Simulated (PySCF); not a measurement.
**CH3BO (Borane carbonyl) at 3 levels**

Aim: a comparison of 3 runs (MP2/ccECP-cc-pVDZ, MP2/ccECP-aug-cc-pVDZ, MP2/ccECP-cc-pVTZ) of CH3BO (Borane carbonyl). Input form: a Python script.

The calculation is run with PySCF 2.14.0.

## 1. The structure to begin with

The species is CH3BO (6 atoms), meant as a singlet with charge 0. SMILES: `[BH3-]C#[O+]`. The shape is that of a GFN2-xTB optimisation.

Bond lengths: B1–C2 1.473 Å, C2–O3 1.142 Å, B1–H4 1.186 Å, B1–H5 1.187 Å, B1–H6 1.188 Å. Angles: B1–C2–O3 178.8°, C2–B1–H4 107.2°, C2–B1–H5 106.3°, C2–B1–H6 105.3°, H4–B1–H5 112.5°, H4–B1–H6 112.5°, H5–B1–H6 112.4°.

## 2. The energy at MP2/ccECP-cc-pVDZ (core potential) (run 1)

Input file geometry.xyz:

```xyz
6

B     -0.267820     0.395530    -0.192970
C      0.482140    -0.749160     0.351570
O      1.081050    -1.621230     0.782350
H     -1.421210     0.151210    -0.065180
H      0.052740     0.493160    -1.331590
H      0.073090     1.330480     0.455820
```

Input file calc.py:

```python
# Borane carbonyl
from pyscf import gto, scf, mp

mol = gto.Mole()
mol.atom = 'geometry.xyz'
mol.ecp = {'B': 'ccecp', 'C': 'ccecp', 'O': 'ccecp', 'H': 'ccecp'}
mol.verbose = 3
mol.max_memory = 1860
mol.basis = 'ccecp-cc-pvdz'
mol.spin = 0
mol.build()

mf = scf.RHF(mol)
mf.conv_tol = 1e-10
mf.kernel()
if not mf.converged:
    mf = mf.newton().run(mf.mo_coeff, mf.mo_occ)

pt = mp.MP2(mf).run()
e_tot = pt.e_tot
print('E(%s) = %.9f' % ('MP2', e_tot))
```

Launch:

```sh
$ OMP_NUM_THREADS=1 python calc.py
```

The program printed:

```text
converged SCF energy = -25.6903357885313
E(RMP2) = -26.0843627375811  E_corr = -0.394026949049823
E(SCS-RMP2) = -26.0803382733495  E_corr = -0.390002484818181
E(MP2) = -26.084362738
```

Run time: 2.2 s. Hardware: 1 thread of Intel Xeon Platinum 8488C (Sapphire Rapids), shared host; peak memory 0.13 GiB.

## 3. A single-point energy at MP2/ccECP-aug-cc-pVDZ (core potential) (run 2)

Input file job.py:

```python
from pyscf import gto, mp

mol = gto.M(
    atom=[
    ('B', (-0.267820, 0.395530, -0.192970)),
    ('C', (0.482140, -0.749160, 0.351570)),
    ('O', (1.081050, -1.621230, 0.782350)),
    ('H', (-1.421210, 0.151210, -0.065180)),
    ('H', (0.052740, 0.493160, -1.331590)),
    ('H', (0.073090, 1.330480, 0.455820)),
],
    ecp='ccecp',
    spin=0,
    max_memory=1860,
    basis='ccecp-aug-cc-pvdz',
    charge=0,
    verbose=3,
)

mf = mol.RHF()
mf.conv_tol = 1e-10
mf.kernel()
if not mf.converged:
    mf = mf.newton().run(mf.mo_coeff, mf.mo_occ)

pt = mp.MP2(mf).run()
etot = pt.e_tot
print('Final energy', etot)
```

Launch:

```sh
$ OMP_NUM_THREADS=1 python job.py
```

The program printed:

```text
converged SCF energy = -25.7018899549825
E(RMP2) = -26.1191359366527  E_corr = -0.417245981670215
E(SCS-RMP2) = -26.1152126109971  E_corr = -0.41332265601465
Final energy -26.11913593665271
```

Wall time 4.2 s (1 thread of Intel Xeon Platinum 8488C (Sapphire Rapids), shared host); peak memory 0.21 GiB.

## 4. A single-point energy at MP2/ccECP-cc-pVTZ (core potential) (run 3)

Input file input.py:

```python
# Borane carbonyl
from pyscf import gto, scf, mp

mol = gto.M(
    atom='''
B       -0.267820       0.395530      -0.192970
C        0.482140      -0.749160       0.351570
O        1.081050      -1.621230       0.782350
H       -1.421210       0.151210      -0.065180
H        0.052740       0.493160      -1.331590
H        0.073090       1.330480       0.455820
''',
    ecp={'B': 'ccecp', 'C': 'ccecp', 'O': 'ccecp', 'H': 'ccecp'},
    max_memory=1860,
    basis='ccecp-cc-pvtz',
    charge=0,
    verbose=3,
)

calc0 = scf.RHF(mol)
calc0.conv_tol = 1e-10
calc0.kernel()
if not calc0.converged:
    calc0 = calc0.newton().run(calc0.mo_coeff, calc0.mo_occ)

pt = mp.MP2(calc0).run()
e_final = pt.e_tot
print('Final energy', e_final)
```

Launch:

```sh
$ OMP_NUM_THREADS=1 python input.py
```

The program printed:

```text
converged SCF energy = -25.7156962341186
E(RMP2) = -26.217883803523  E_corr = -0.50218756940441
E(SCS-RMP2) = -26.2176345989772  E_corr = -0.501938364858536
Final energy -26.217883803523037
```

Wall time 7.8 s (1 thread of Intel Xeon Platinum 8488C (Sapphire Rapids), shared host); peak memory 0.44 GiB.

## 5. The series

| run | level | energy (Eh) | dipole moment (D) of the reference | HOMO energy (eV) | LUMO energy (eV) | wall time |
| --- | --- | --- | --- | --- | --- | --- |
| 1 | MP2/ccECP-cc-pVDZ (core potential) | -26.084363 | 1.36 | -12.89 | 2.65 | 2.2 s |
| 2 | MP2/ccECP-aug-cc-pVDZ (core potential) | -26.119136 | 1.47 | -12.88 | 1.22 | 4.2 s |
| 3 | MP2/ccECP-cc-pVTZ (core potential) | -26.217884 | 1.45 | -12.94 | 2.59 | 7.8 s |

## 6. Results

| quantity | value |
| --- | --- |
| run 3: total energy | -26.21788 Eh |
| run 3: dipole moment (Hartree–Fock density) | 1.45 D |
| run 3: HOMO energy (Hartree–Fock orbitals) | -12.94 eV |
| run 3: LUMO energy (Hartree–Fock orbitals) | 2.59 eV |
| run 3: HOMO–LUMO gap (Hartree–Fock orbitals) | 15.53 eV |
| run 3: correlation energy | -502.2 mEh |

Over the runs the total energy spans 3.633 eV. All runs together took 14 s, the longest 7.8 s.
